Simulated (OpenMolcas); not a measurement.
# triplet HCl: a chain of runs

We compute a single-point energy (UHF/6-31G), then a single-point energy (CASSCF(2,2)/6-31G), then a single-point energy (CASPT2(2,2)/6-31G), then a single-point energy (SC-NEVPT2(2,2)/6-31G), then the energy (MRCI(2,2)/6-31G) of triplet HCl. 

Program for the calculation: OpenMolcas 26.06.

4 further runs of the same task are left out: 2 that didn't finish, 2 set aside as unsound or not needed.

**1. The molecule**

HCl has 2 atoms, charge 0, and is taken as a triplet. SMILES of the parent species: `Cl`. Geometry: relaxed at PBE0-D4/def2-TZVP. That shape belongs to the parent species and isn't relaxed for this state.

Bond lengths: Cl1–H2 1.279 Å.

**2. The energy at UHF/6-31G (run 1)**

The input, step1.inp:

```
&GATEWAY
  BASLIB
  $CurrDir
  BASISSET
  Cl.6-31G....
  Cl1 0.546000 -0.178500 0.280800 angstrom
  End of Basis
  BASISSET
  H.6-31G....
  H2 -0.546000 0.178500 -0.280800 angstrom
  End of Basis

&SEWARD

&SCF
  UHF
  SPIN
  3
  SCRAMBLE
  0.25
  PRORBITALS
  1 1
```

The basis set 6-31G is read from a file made from the Basis Set Exchange's data (not shown).

On the command line:

```
$ export MOLCAS_MEM=1860
$ pymolcas step1.inp > step1.log
```

Output:

```text
--- Start Module: gateway ---
[...]
--- Stop Module: gateway /rc=_RC_ALL_IS_WELL_ ---
--- Start Module: seward ---
[...]
      Basis functions           15
--- Stop Module: seward /rc=_RC_ALL_IS_WELL_ ---
--- Start Module: scf ---
[...]
       Convergence after  16 Iterations
[...]
::    Total SCF energy                               -459.7711573410
[...]
      Total spin, S                                     1.0004282013
[...]
      Total electronic charge=   18.000000
      Total            charge=   -0.000000
[...]
      Dipole Moment (debye):
      Origin of the operator (angstrom)=    0.5154   -0.1685    0.2651
                   X=  1.2969E+00               Y= -4.2399E-01               Z=  6.6699E-01           Total=  1.5188E+00
      Quadrupole Moment (debye*angstrom):
[...]
--- Stop Module: scf /rc=_RC_ALL_IS_WELL_ ---
[...]
```

It took 1.7 s on 1 thread of Arm Neoverse V1, shared host; peak memory 0.37 GiB.

**3. The energy at CASSCF(2,2)/6-31G (run 2)**

The input, step2.inp:

```
&GATEWAY
BASLIB=$CurrDir
BASISSET
Cl.6-31G....
Cl1 0.546000 -0.178500 0.280800 angstrom
End of Basis
BASISSET
H.6-31G....
H2 -0.546000 0.178500 -0.280800 angstrom
End of Basis
&SEWARD
&RASSCF
FILEORB=$CurrDir/step1.UnaOrb
SPIN=3
NACTEL=2 0 0
INACTIVE=8
RAS2=2
ORBLISTING=Nothing
ORBAPPEAR=Compact
```

The basis set 6-31G is read from a file made from the Basis Set Exchange's data (not shown).

On the command line:

```
$ export MOLCAS_MEM=1860
$ pymolcas step2.inp > step2.log
```

Output:

```text
--- Start Module: gateway ---
[...]
--- Stop Module: gateway /rc=_RC_ALL_IS_WELL_ ---
--- Start Module: seward ---
[...]
      Basis functions           15
--- Stop Module: seward /rc=_RC_ALL_IS_WELL_ ---
--- Start Module: rasscf ---
[...]
      Number of active orbitals                  2
[...]
      Spin quantum number                      1.0
[...]
      Active orbitals                            2
[...]
      Number of CSFs                             1
[...]
      Number of root(s) required                 1
[...]
      Convergence after  7 iterations
[...]
      printout of CI-coefficients larger than  0.05 for root  1
      energy=    -459.770617
      conf/sym  11     Coeff  Weight
             1  uu   1.00000 1.00000
      Natural orbitals and occupation numbers for root  1
      sym 1:   1.000000   1.000000
      ************************************************************************************************************************
      *                                                    Final results                                                     *
[...]
::    RASSCF root number  1 Total energy:   -459.77061726
[...]
      Total electronic charge=   18.000000
      Total            charge=   -0.000000
[...]
      Dipole Moment (debye):
      Origin of the operator (angstrom)=    0.5154   -0.1685    0.2651
                   X=  1.3086E+00               Y= -4.2780E-01               Z=  6.7297E-01           Total=  1.5324E+00
      Quadrupole Moment (debye*angstrom):
[...]
--- Stop Module: rasscf /rc=_RC_ALL_IS_WELL_ ---
[...]
```

It took 1.7 s on 1 thread of Arm Neoverse V1, shared host; peak memory 0.37 GiB.

**4. The energy at CASPT2(2,2)/6-31G (run 3)**

The input, step3.input:

```
* ClH CASPT2

&GATEWAY
  BasLib
  $CurrDir
  BasisSet
  Cl.6-31G....
  Cl1 0.546000 -0.178500 0.280800 angstrom
  End of Basis
  BasisSet
  H.6-31G....
  H2 -0.546000 0.178500 -0.280800 angstrom
  End of Basis

&SEWARD

&RASSCF
  FileOrb
  $CurrDir/step2.RasOrb
  Spin
  3
  Nactel
  2 0 0
  Inactive
  8
  Ras2
  2
  OrbListing
  Nothing
  OrbAppear
  Compact

&CASPT2
  Imaginary
  0.1
  Frozen
  5
```

The basis set 6-31G is read from a file made from the Basis Set Exchange's data (not shown).

On the command line:

```
$ export MOLCAS_MEM=1860
$ pymolcas step3.input > step3.log
```

Output:

```text
--- Start Module: gateway ---
[...]
--- Stop Module: gateway /rc=_RC_ALL_IS_WELL_ ---
[...]
      Basis functions           15
[...]
--- Start Module: rasscf ---
[...]
      Number of active orbitals                  2
[...]
      Spin quantum number                      1.0
[...]
      Active orbitals                            2
[...]
      Number of CSFs                             1
[...]
      Number of root(s) required                 1
[...]
      Convergence after  4 iterations
[...]
      printout of CI-coefficients larger than  0.05 for root  1
      energy=    -459.770617
      conf/sym  11     Coeff  Weight
             1  uu   1.00000 1.00000
      Natural orbitals and occupation numbers for root  1
      sym 1:   1.000000   1.000000
      ************************************************************************************************************************
      *                                                    Final results                                                     *
[...]
::    RASSCF root number  1 Total energy:   -459.77061726
[...]
      Total electronic charge=   18.000000
      Total            charge=   -0.000000
[...]
      Dipole Moment (debye):
      Origin of the operator (angstrom)=    0.5154   -0.1685    0.2651
                   X=  1.3085E+00               Y= -4.2779E-01               Z=  6.7297E-01           Total=  1.5324E+00
      Quadrupole Moment (debye*angstrom):
[...]
--- Stop Module: rasscf /rc=_RC_ALL_IS_WELL_ ---
--- Start Module: caspt2 ---
[...]
 ###    WARNING: User changed nr of frozen orbitals.                         ###
 ###############################################################################
[...]
      E2 (Variational):          -0.0303718899
      Total energy:            -459.8009891491
[...]
      Reference weight:           0.98788
[...]
::    CASPT2 Root  1     Total energy:   -459.80098915
[...]
--- Stop Module: caspt2 /rc=_RC_ALL_IS_WELL_ ---
[...]
```

Run time: 1.7 s. Hardware: 1 thread of Arm Neoverse V1, shared host; peak memory 0.37 GiB.

**5. A single-point energy at SC-NEVPT2(2,2)/6-31G (run 4)**

The input, step4.inp:

```
* ClH NEVPT2

&GATEWAY
 BasLib=$CurrDir
 BasisSet
 Cl.6-31G....
 Cl1 0.546000 -0.178500 0.280800 angstrom
 End of Basis
 BasisSet
 H.6-31G....
 H2 -0.546000 0.178500 -0.280800 angstrom
 End of Basis

&SEWARD

&RASSCF
 FileOrb=$CurrDir/step2.RasOrb
 Spin=3
 Nactel=2 0 0
 Inactive=8
 Ras2=2
 OrbListing=Nothing
 OrbAppear=Compact

&CASPT2
 SC-NEVPT2
 Frozen=5
```

The basis set 6-31G is read from a file made from the Basis Set Exchange's data (not shown).

On the command line:

```
$ export MOLCAS_MEM=1860
$ pymolcas step4.inp > step4.log
```

Output:

```text
--- Start Module: gateway ---

                                              &GATEWAY

                       available to each process: 1.9 GB of memory, 1 thread

 Basis Set     1 Label: CL.6-31G....
 Basis set is read from library:.
 basistype.tbl is not found

 Basis Set     2 Label: H.6-31G....
 Basis set is read from library:.
 basistype.tbl is not found

++    Symmetry information:
      ---------------------

                    Character Table for C1

                             E
                    a        1  x, y, xy, Rz, z, xz, Ry, yz, Rx, I
--

++    Basis set information:
      ----------------------

      Basis set label: CL.6-31G.........

      Electronic valence basis set:
      ------------------
      Associated Effective Charge  17.000000 au
      Associated Actual Charge     17.000000 au
      Nuclear Model: Point charge

      Shell  nPrim  nBasis  Cartesian Spherical Contaminant
         s      16       4        X
         p      10       3        X

      Basis set label: H.6-31G.........

[... 71 lines left out ...]
      Nuclear repulsion energy =    7.03477695
[... 76 lines left out ...]
      Convergence after  4 iterations
[... 10 lines left out ...]
      printout of CI-coefficients larger than  0.05 for root  1
[... 1 line left out ...]
      conf/sym  11     Coeff  Weight
[... 6 lines left out ...]
      *                                                    Final results                                                     *
[... 6 lines left out ...]
      RASSCF energy for state  1                   -459.77061726
[... 12 lines left out ...]
::    RASSCF root number  1 Total energy:   -459.77061726
[... 29 lines left out ...]
      Dipole Moment (debye):
[... 28 lines left out ...]
      Spin density orbitals for root   1 are written to the SPDORB.1 file
[... 56 lines left out ...]
      Imaginary shift                            0.00
[... 11 lines left out ...]
++ NEVPT2 computation for group   1

********************************************************************************
 Multi-State initialization phase begins for group   1
--------------------------------------------------------------------------------
********************************************************************************
 Compute H0 matrices for state    1
--------------------------------------------------------------------------------
--------------------------------------------------------------------------------
 H0 matrices have been computed.

********************************************************************************
  NEVPT2 EQUATION SOLUTION
--------------------------------------------------------------------------------
 ###############################################################################
 ###    Location: AixRd                                                      ###
 ###    File: LUCIEX                                                         ###
 ###    Premature abort while reading buffer from disk                       ###
 ###    End of file reached                                                  ###
 ###############################################################################

--- Stop Module: caspt2 /rc=-6 ---

.########################.
.# Non-zero return code #.
.########################.

    Timing: Wall=1.48 User=1.18 System=0.30
```

Run time: 1.7 s. Hardware: 1 thread of Arm Neoverse V1, shared host; peak memory 0.37 GiB.

The run ended with an error.

**6. The energy at MRCI(2,2)/6-31G (run 5)**

The input, step5.inp:

```
&GATEWAY
 BasLib=$CurrDir
 BasisSet
 Cl.6-31G....
 Cl1 0.546000 -0.178500 0.280800 angstrom
 End of Basis
 BasisSet
 H.6-31G....
 H2 -0.546000 0.178500 -0.280800 angstrom
 End of Basis

&SEWARD

&RASSCF
 FileOrb=$CurrDir/step2.RasOrb
 Spin=3
 Nactel=2 0 0
 Inactive=8
 Ras2=2
 OrbListing=Nothing
 OrbAppear=Compact

&MOTRA
 LumOrb
 Frozen=5

&GUGA
 Electrons=8
 Spin=3
 Inactive=3
 Active=2
 CIAll=1

&MRCI
 SDCI
```

The basis set 6-31G is read from a file made from the Basis Set Exchange's data (not shown).

On the command line:

```
$ export MOLCAS_MEM=1860
$ pymolcas step5.inp > step5.log
```

Output:

```text
--- Start Module: gateway ---
[...]
--- Stop Module: gateway /rc=_RC_ALL_IS_WELL_ ---
[...]
      Basis functions           15
[...]
      Number of active orbitals                  2
[...]
      Spin quantum number                      1.0
[...]
      Active orbitals                            2
[...]
      Number of CSFs                             1
[...]
      Number of root(s) required                 1
[...]
      Convergence after  4 iterations
[...]
      printout of CI-coefficients larger than  0.05 for root  1
      energy=    -459.770617
      conf/sym  11     Coeff  Weight
             1  uu   1.00000 1.00000
      Natural orbitals and occupation numbers for root  1
      sym 1:   1.000000   1.000000
      ************************************************************************************************************************
      *                                                    Final results                                                     *
[...]
::    RASSCF root number  1 Total energy:   -459.77061726
[...]
      Dipole Moment (debye):
      Origin of the operator (angstrom)=    0.5154   -0.1685    0.2651
                   X=  1.3085E+00               Y= -4.2779E-01               Z=  6.7297E-01           Total=  1.5324E+00
      Quadrupole Moment (debye*angstrom):
[...]
      *** WARNING: Default frozen orbitals is overwritten by user input.
      *** Default values:   5
[...]
--- Start Module: guga ---
[...]
--- Stop Module: guga /rc=_RC_ALL_IS_WELL_ ---
--- Start Module: mrci ---
[...]
       (But an ACPF correction will be computed)
       USE THE DEFAULT ACPF G-VALUE GFAC=  0.25000000000000000
[...]
                      CI ENERGY:  -459.80724298
[...]
                ACPF CORRECTION:    -0.00052228
[...]
      Total electronic charge=   18.000000
      Total            charge=   -0.000000
[...]
     ACPF CORRECTION:     -0.00052228
[...]
  CI State   1     Total energy:   -459.80724298     QDav:     -0.00069970     QACPF:     -0.00052228
[...]
--- Stop Module: mrci /rc=_RC_ALL_IS_WELL_ ---
[...]
```

It took 1.8 s on 1 thread of Arm Neoverse V1, shared host; peak memory 0.37 GiB.

**7. What came out**

| quantity | value |
| --- | --- |
| run 1, UHF/6-31G: total energy | -459.77116 Eh |
| run 1, UHF/6-31G: dipole moment | 1.52 D |
| run 1, UHF/6-31G: HOMO energy (highest over α and β) | -5.10 eV |
| run 1, UHF/6-31G: LUMO energy (lowest over α and β) | -2.34 eV |
| run 1, UHF/6-31G: ⟨S²⟩ | 2.001 |
| run 2, CASSCF(2,2)/6-31G: total energy | -459.77062 Eh |
| run 2, CASSCF(2,2)/6-31G: dipole moment (CASSCF density) | 1.53 D |
| run 3, CASPT2(2,2)/6-31G: total energy | -459.80099 Eh |
| run 3, CASPT2(2,2)/6-31G: dipole moment (CASSCF density) | 1.53 D |
| run 5, MRCI(2,2)/6-31G: total energy | -459.80724 Eh |
| run 5, MRCI(2,2)/6-31G: dipole moment (CASSCF density) | 1.53 D |
| run 4, SC-NEVPT2(2,2)/6-31G | no result (crashed) |

**Reading.** 1 of the 5 runs did not end normally.
